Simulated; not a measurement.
Input:

Input:
```yaml
crystal:
  periodic: [false, false, false]
  atoms:
    - {symbol: C, position_ang: [-0.00517534, -0.10696577, 0.84074838]}
    - {symbol: C, position_ang: [-0.01360476, -0.69854769, -0.52112947]}
    - {symbol: C, position_ang: [0.01459619, 0.56938060, -0.61931483]}
    - {symbol: H, position_ang: [0.91046776, -0.08734705, 1.42564298]}
    - {symbol: H, position_ang: [-0.92297864, -0.04704489, 1.41948447]}
    - {symbol: H, position_ang: [0.03761437, 1.55118910, -1.04695191]}
basis:
  gaussian:
    orbitals: def2-TZVPD
hamiltonian:
  xc: {name: wB97X-V}
magnetization: {spin_polarized: true, initial_magnetization: 1}
output: {forces: true}
```

Problem. What final total energy does it print?

Solution. -115.94187 Eh (wB97X-V/def2-TZVPD). The basis has 138 functions.

It need not be the lowest isomer of its formula.
